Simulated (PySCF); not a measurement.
Gas-phase reaction: 4 C₂H₃ (vinyl) → C₃H₆ (cyclic) + C₅H₆ (cyclopentadiene)

Method: PySCF energies plus ideal-gas RRHO corrections (1 bar). The comparison is the NASA 1993 polynomial table, which mixes measured and estimated data. † marks an energy on the PBE0/def2-TZVP geometry and frequencies; other levels use their own. Open shells (unrestricted): C₂H₃ (vinyl) (multiplicity 2); the rest are closed-shell singlets. B3LYP is the form with VWN-RPA correlation. The harmonic model lacks anharmonicity and excited electronic states, which grow with temperature; levels with a mode under 35 cm⁻¹ are left out. The table's entry may be an old estimate for C₂H₃ (vinyl), C₅H₆ (cyclopentadiene) (not checked at source).

log10 K (1 bar standard state):

| T (K) | table | B3LYP/def2-TZVP† | M06-2X/def2-TZVP† | PBE/def2-SVP |
|---|---|---|---|---|
| 600 | 65.6 | 57.7 | 65.3 | 67.5 |
| 800 | 43.5 | 37.5 | 43.2 | 44.8 |
| 1200 | 21.5 | 17.4 | 21.2 | 22.3 |
| 1800 | 7.0 | 4.1 | 6.6 | 7.4 |
| 2000 | 4.1 | 1.5 | 3.8 | 4.4 |
Ten kJ in ΔG° is worth 0.87 decades in K at 600 K and 0.26 at 2000 K.
